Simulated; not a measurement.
in.yaml

```yaml
crystal:
  periodic: [false, false, false]
  atoms:
    - {symbol: B, position_ang: [0.000000, -0.226337, 1.438890]}
    - {symbol: Al, position_ang: [0.000000, 0.126579, -0.585508]}
    - {symbol: H, position_ang: [0.000000, 0.377023, 2.472900]}
    - {symbol: H, position_ang: [0.000000, -1.337765, -2.232722]}
basis:
  gaussian: {orbitals: def2-SVPD}
magnetization: {spin_polarized: false}
hamiltonian: {xc: hf}
output: {forces: true, orbitals: {seedname: orbitals}}
```

```sh
$ dft run in.yaml --threads 1 --pin off --events-out ev --progress --plain --max-ram 2393MiB
```

Output:

```
571 factors; integrals over basis functions are off by at most 7.7e-4 eV
mean field evaluation 1: about -7277.1527 eV, gradient 1.1e1 eV
mean field evaluation 2: about -7277.1534 eV, gradient 1.1e1 eV
mean field evaluation 4: about -7278.0741 eV, gradient 1.3e0 eV
mean field evaluation 8: about -7278.0967 eV, gradient 9.9e-4 eV
mean field evaluation 16: about -7266.9524 eV, gradient 6.9e0 eV
mean field -7278.09672561 eV, -267.4651213950 hartree, gradient 2.0e-5 eV, S^2 0.000000; 0 other end points of the search recorded, 0 dependent functions left out
the calculation of the forces begins
reference -7278.09672561 eV, -267.4651213950 hartree; 10, 10 occupied and 50, 50 virtual orbitals, 571 factors
Total energy: -7278.09672561 eV, -267.4651213950 hartree
Atom 0 at     0.000000    -0.226337     1.438890 Å, force    -0.000000    -0.163653     0.555406 eV/Å
Atom 1 at     0.000000     0.126579    -0.585508 Å, force     0.000000    -1.715546    -2.730168 eV/Å
Atom 2 at     0.000000     0.377023     2.472900 Å, force    -0.000000    -0.010347    -0.055294 eV/Å
Atom 3 at     0.000000    -1.337765    -2.232722 Å, force    -0.000000     1.889546     2.230056 eV/Å
Dipole moment:    -0.000000     0.254311     0.353258 e Å
```

Forces (eV/Å):
```
B    0.000 -0.164  0.555
Al   0.000 -1.716 -2.730
H    0.000 -0.010 -0.055
H    0.000  1.890  2.230
```

Ran on 1 thread of Arm Neoverse V2, shared host: 0.42 s wall, 0.15 GiB peak host memory.
